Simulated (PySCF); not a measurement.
From one molecule to another.

First species: C5H7F.
SMILES: `FC1=CCCC1`

Second species: C5H7F.
SMILES: `C/C=C1\C[C@H]1F`

Levels: PBE0/def2-SVPD for HOMO energy, LUMO energy, HOMO–LUMO gap and static isotropic polarisability; TDDFT PBE0/def2-SVPD for lowest singlet excitation; TDA PBE0/def2-SVPD for lowest triplet excitation (Tamm–Dancoff). Geometries: GFN2-xTB. All species are isolated and taken at one optimised geometry, non-relativistic unless stated; the electronic structure was computed with PySCF and density fitting.

Values for the first species:

```
HOMO energy                              : -6.90 eV
LUMO energy                              : 0.71 eV
HOMO–LUMO gap                            : 7.61 eV
Lowest singlet excitation                : 6.50 eV
Lowest triplet excitation (Tamm–Dancoff) : 4.42 eV
Static isotropic polarisability          : 56.5 au
```

Problem. Estimate the same properties for the second species, and the change in each.

Solution. 
```csv
property,first,second,second less first
HOMO energy,-6.90 eV,-7.49 eV,-0.59 eV
LUMO energy,0.71 eV,-0.27 eV,-0.98 eV
HOMO–LUMO gap,7.61 eV,7.22 eV,-0.39 eV
lowest singlet excitation,6.50 eV,6.23 eV,-0.27 eV
lowest triplet excitation (Tamm–Dancoff),4.42 eV,4.19 eV,-0.23 eV
static isotropic polarisability,56.5 au,61.6 au,+5.1 au
```

On the first: The polarisability is 8.37 Å³ as a volume (1 au = 0.148185 Å³), or 1.23 au for each of the 46 electrons. The principal polarisabilities are 45.2, 57.9 and 66.4 au; their mean is the isotropic value.

On the second: In wavenumbers S1 is 50300 cm⁻¹ (1 eV = 8065.54 cm⁻¹). No computed singlet falls in the visible range (750 to 380 nm, 1.65 to 3.26 eV); S1 lies 2.97 eV above its blue end.

One conformer stands for the species.

Cost: of two timed runs behind this (TDDFT PBE0/def2-SVPD; inputs of 13 atoms), the shorter took 17 s of wall time and the longer 32 s, on one thread of Arm Neoverse N1 or Intel Xeon Platinum 8488C. The hosts were shared with other jobs.
